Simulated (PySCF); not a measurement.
**H3NO (hydroxylamine): CCSDTQ/STO-6G**

What is the energy change on altering one bond length of H3NO (hydroxylamine) at CCSDTQ/STO-6G? 

Program for the calculation: PySCF 2.14.0.

10 further runs of the same task are left out: 2 that didn't finish, 8 set aside as unsound or not needed.

## Step 1: The structure to begin with

H3NO: 5 atoms, total charge 0, spin state singlet. SMILES: `NO`. Geometry: relaxed at GFN2-xTB. This is one conformer, not always the lowest.

Bond lengths: N1–O2 1.432 Å, N1–H3 1.020 Å, N1–H4 1.020 Å, O2–H5 0.966 Å. Angles: N1–O2–H5 105.0°, O2–N1–H3 105.6°, O2–N1–H4 105.6°, H3–N1–H4 107.4°.

## Step 2: A single-point energy at CCSDTQ/STO-6G

start.xyz reads:

```xyz
5
H3NO
N     -0.178910    -0.366440    -0.312920
O      0.371730     0.674250     0.501760
H     -0.161770    -1.206140     0.265260
H     -1.156690    -0.114310    -0.454620
H      1.125640     1.012630     0.000530
```

input.py reads:

```python
from pyscf import gto, cc

system = gto.M(
    atom='start.xyz',
    spin=0,
    charge=0,
    max_memory=1860,
    verbose=4,
    basis='sto-6g',
)

mf = system.RHF()
mf.conv_tol = 1e-10
mf.kernel()
if not mf.converged:
    mf = mf.newton().run(mf.mo_coeff, mf.mo_occ)

mycc = cc.CCSDTQ(mf, frozen=2)
mycc.kernel()
e_final = mycc.e_tot
print(f'total energy: {e_final:.8f} hartree')
```

Started as:

```console
$ OMP_NUM_THREADS=1 python input.py
```

The program printed:

```text
PySCF version 2.14.0

[... 57 lines left out ...]
converged SCF energy = -130.502322684666
[... 22 lines left out ...]
Init t2, MP2 energy = -130.585018382927  E_corr(MP2) -0.082695698262
[... 14 lines left out ...]
RCCSDTQ converged
[... 3 lines left out ...]
total energy: -130.61585046 hartree
```

Wall time 6.6 s (1 thread of Arm Neoverse V1, shared host); peak memory 0.13 GiB.

## Step 3: The distorted shape at the same level

job.py reads:

```python
from pyscf import gto, scf, cc

mol = gto.M(
    atom='''
N     -2.902542    -1.843483     1.113617
O     -1.861983     0.123136     2.653140
H     -2.870152    -3.430286     2.206219
H     -4.750278    -1.367026     0.845843
H      2.127151     1.913593     0.001002
''',
    max_memory=1860,
    unit='bohr',
    verbose=3,
    basis='sto-6g',
)

mf = scf.RHF(mol)
mf.conv_tol = 1e-10
mf.kernel()
if not mf.converged:
    mf = mf.newton().run(mf.mo_coeff, mf.mo_occ)

mycc = cc.CCSDTQ(mf, frozen=2)
mycc.kernel()
etot = mycc.e_tot
print('E = %.10f Eh' % etot)
```

Started as:

```console
$ OMP_NUM_THREADS=1 python job.py
```

The program printed:

```text
converged SCF energy = -130.13003806356
_make_eris_incore_RCCSDTQ
RCCSDTQ converged
E(RCCSDTQ) = -130.4931336420396   E_corr = -0.3630955784797817
E_corr(same-spin) = -0.00969393943262844
E_corr(oppo-spin) = -0.353401639047153
E = -130.4931336420 Eh
```

Run time: 14 s. Hardware: 1 thread of Arm Neoverse V1, shared host; peak memory 0.12 GiB.

## Step 4: Results

Level: CCSDTQ/STO-6G, 2 core orbitals frozen.

| quantity | value |
| --- | --- |
| first shape: total energy | -130.61585 Eh |
| first shape: dipole moment (Hartree–Fock density) | 0.39 D |
| first shape: HOMO energy (Hartree–Fock orbitals) | -9.17 eV |
| first shape: LUMO energy (Hartree–Fock orbitals) | 14.32 eV |
| first shape: HOMO–LUMO gap (Hartree–Fock orbitals) | 23.49 eV |
| first shape: correlation energy (2 core orbitals frozen) | -113.5 mEh |
| first shape: T1 diagnostic | 0.006 |
| distorted shape: total energy | -130.49313 Eh |
| distorted shape: dipole moment (Hartree–Fock density) | 2.07 D |
| distorted shape: HOMO energy (Hartree–Fock orbitals) | -4.77 eV |
| distorted shape: LUMO energy (Hartree–Fock orbitals) | 1.21 eV |
| distorted shape: HOMO–LUMO gap (Hartree–Fock orbitals) | 5.98 eV |
| distorted shape: correlation energy (2 core orbitals frozen) | -363.1 mEh |
| distorted shape: T1 diagnostic | 0.015 |
| energy change with the O2–H5 bond stretched from 0.966 to 2.706 Å | 3.339 eV |

What this shows: With the O2–H5 bond stretched from 0.966 to 2.706 Å the energy rises by 3.34 eV (77 kcal/mol). The first shape isn't relaxed at this level, so the change isn't measured from a minimum. The minimal basis adds a large error of its own. Mulliken charges (first shape) of the mean-field density run from -0.31 on N1 to +0.21 on H5; they depend strongly on the basis.
